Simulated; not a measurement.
# P₂N₃−: energies up the ladder

The task, for P₂N₃−: energies up the ladder. Charge -1.

Method: the levels named in each step.

### 1 Starting point

Bond lengths: N1–N2 1.246 Å, N2–P3 1.655 Å, P3–P4 2.150 Å, N1–N5 1.245 Å, P4–N5 1.655 Å. Angles: N1–N2–P3 113.6°, N2–N1–N5 129.3°, N2–P3–P4 91.7°, P3–P4–N5 91.7°, N1–N5–P4 113.6°.

Structure file:

```xyz
5

N    -0.0731   -1.4186   -0.2770
N     1.0781   -0.9488   -0.1974
P     1.1108    0.6753    0.1205
P    -1.0368    0.7765    0.1632
N    -1.1695   -0.8429   -0.1528
```

### 2 A rough first relaxation, PBE-D4/def2-SVPD

Contents of input.yaml:

```yaml
crystal:
  periodic: [false, false, false]
  atoms:
    - { symbol: "N", position_ang: [-0.07312, -1.41863, -0.27698] }
    - { symbol: "N", position_ang: [1.07815, -0.9488, -0.19743] }
    - { symbol: P, position_ang: [1.1108, 0.67527, 0.12054] }
    - { symbol: P, position_ang: [-1.03675, 0.77647, 0.16322] }
    - { symbol: "N", position_ang: [-1.16954, -0.84288, -0.15278] }
total_charge: -1
basis:
  gaussian: { orbitals: def2-SVPD }
hamiltonian:
  xc: pbe
  dispersion: d4
relax:
  f_tol: 0.03
  max_steps: 200
```

On the command line:

```console
$ dft run input.yaml --threads 4 --pin off --max-ram 10240MiB --backend cpu --events-out ev --progress --plain --runs-dir out
```

The runs that follow: Relaxation, PBE0-D4/def2-TZVPPD; Frequencies, PBE0-D4/def2-TZVPPD; Single point, PBE-D4/def2-TZVPPD; Single point, r2SCAN-D4/def2-TZVPPD; Single point, B3LYP-D4/def2-TZVPPD; Single point, wB97M-V/def2-TZVPPD; Single point, B2PLYP/def2-TZVPPD; Single point, LDA/def2-TZVPPD; Single point, PBE0-D4/def2-SVPD; Single point, PBE-D4/def2-SVPD; Single point, CCSD(T)/def2-TZVPPD; Single point, MP2/def2-QZVPPD.

What does the calculation give? Wanted: N1–N2 at PBE0-D4/def2-TZVPPD; N1–N5 at PBE0-D4/def2-TZVPPD; N2–P3 at PBE0-D4/def2-TZVPPD; frequencies at PBE0-D4/def2-TZVPPD; energy at CCSD(T)/CBS.

**Answer**, as computed:

| quantity | value |
| --- | --- |
| N1–N2 at PBE0-D4/def2-TZVPPD | 1.302 Å |
| N1–N5 at PBE0-D4/def2-TZVPPD | 1.302 Å |
| N2–P3 at PBE0-D4/def2-TZVPPD | 1.685 Å |
| frequencies at PBE0-D4/def2-TZVPPD | 391 to 1182 cm⁻¹ |
| energy at CCSD(T)/CBS | -23020.916 eV |

What this shows: No mode is imaginary, so the geometry is a minimum. These totals serve in differences with atoms or fragments at the same level; alone they don't rank the methods. A T1 diagnostic of 0.022 (charge -1) lies over the usual mark for one of the runs, a hint of some multireference character there.

Run times: 13 of the runs behind this (inputs of 5 atoms) took 1.2 s to 2 min of wall time each (median 7 s), on 4 threads of Arm Neoverse N1. For example: PBE-D4/def2-SVPD single point, 1.2 s; LDA/def2-TZVPPD single point, 1.5 s; B3LYP-D4/def2-TZVPPD single point, 3.5 s; wB97M-V/def2-TZVPPD single point, 10 s; PBE0-D4/def2-TZVPPD relaxation, 36 s; PBE0-D4/def2-TZVPPD vibrational analysis, 2 min. The times give a sense of scale, and aren't a controlled comparison. The hosts were shared, and the program was a development build.
